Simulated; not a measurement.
A made-up structure of C2HOS, doublet:

O1  (0.699, -0.822, 0.661)
C2  (1.308, -1.619, 1.260)
C3  (0.144, 0.160, 0.049)
S4  (-1.174, 0.481, -0.873)
H5  (-0.977, 1.800, -1.097)
(Å)

It is relaxed with PBE-D4/def2-SVP and then PBE0-D4/def2-TZVP. Atoms count as bonded within 1.22 times the sum of their covalent radii (H–H: 0.88 Å). The end point is not checked to be a true minimum.

Task: Does its bonding change? (Judge from chemistry; the calculation decides.)

Result: The calculation gives: No: no bond forms or breaks.

Where it ends: The first stage lowers the energy by 0.86 eV in 7 steps. It ends as C₂HOS ([C][O][C][SH]):
```csv
atom,x (Å),y (Å),z (Å)
O1,0.6624,-0.7591,0.6218
C2,1.0996,-1.7210,1.1543
C3,0.3996,0.4982,0.1218
S4,-1.0831,0.3427,-0.7787
H5,-1.0785,1.6393,-1.1193
```

Labels in which every atom is bracketed show which atoms are joined, not bond orders.

For scale, one of the runs: PBE0-D4/def2-TZVP relaxation, 136 basis functions, launched by `dft run in.yaml --threads 2 --pin off --events-out ev --progress --plain --max-ram 4352MiB`. Hardware: 2 CPU threads of an Intel Xeon Platinum 8259CL, shared host. Wall time about 27 s.
